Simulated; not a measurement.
C4H5N can be A, `N#CC1CC1`, or B, `c1cc[nH]c1`.

Computed with an electronic-structure code on PBE0-D4/def2-TZVP structures; ΔE is electronic, products minus reactants. CCSD(T)/CBS is the MP2 limit (def2-TZVPP, def2-QZVPP) plus CCSD(T) − MP2 in def2-TZVPP, frozen cores. This one scheme is used for every species. DFT in def2-TZVPP. B3LYP here is the variant with VWN-RPA as its local correlation; programs differ in this.

(1) Which isomer does CCSD(T)/CBS put lower? Give the gap. (Estimate.)

(2) Give E(B) − E(A) in kcal/mol with CCSD(T)/def2-SVP, B3LYP, PBE0-D4, HF/def2-TZVPP, BLYP-D4, CCSD(T)/def2-TZVPP, B3LYP-D4. (Best estimate.)

(3) Does the order hold for the free energy at 298.15 K (harmonic terms from PBE0-D4)? (Best estimate.)

Largest T1 diagnostic: 0.011.

## Answers

(1) Computed: B, by 20.2 kcal/mol.

(2) The program gave: CCSD(T)/def2-SVP -16.9, B3LYP -21.2, PBE0-D4 -24.8, HF/def2-TZVPP -12.7, BLYP-D4 -21.8, CCSD(T)/def2-TZVPP -17.5, B3LYP-D4 -22.5. None reverses the order clearly.

(3) The program gave: Yes: G(B) − G(A) = -17.8 kcal/mol.

The D4 term adds −1.2 kcal/mol with B3LYP and −0.6 kcal/mol with PBE0; it sums over pairs of atoms, weighted by their polarisabilities, and B3LYP, whose exchange is more repulsive, gets the larger term. Leaving LDA and LC-ωPBE aside and taking each functional with its dispersion term where it has one, the values, not all of them listed here, spread over 5.4 kcal/mol, from HSE06-D4 to ωB97X-V. LDA lies −10.7 kcal/mol from PBE without D4.

Wall times of runs on species here (10 atoms): BLYP-D4/def2-TZVPP single point (2 runs), 1.1 to 1.6 s each; B3LYP-D4/def2-TZVPP single point (2 runs), 2.3 to 3.3 s each; PBE0-D4/def2-TZVP relaxation (2 runs), 11 to 16 s each; PBE0-D4/def2-TZVP vibrational analysis (2 runs), 76 s to 1.7 min each. They ran on 2 to 4 threads of Arm Neoverse V2 (where recorded). Some hosts were shared, so the times are rough. The program was a development build.
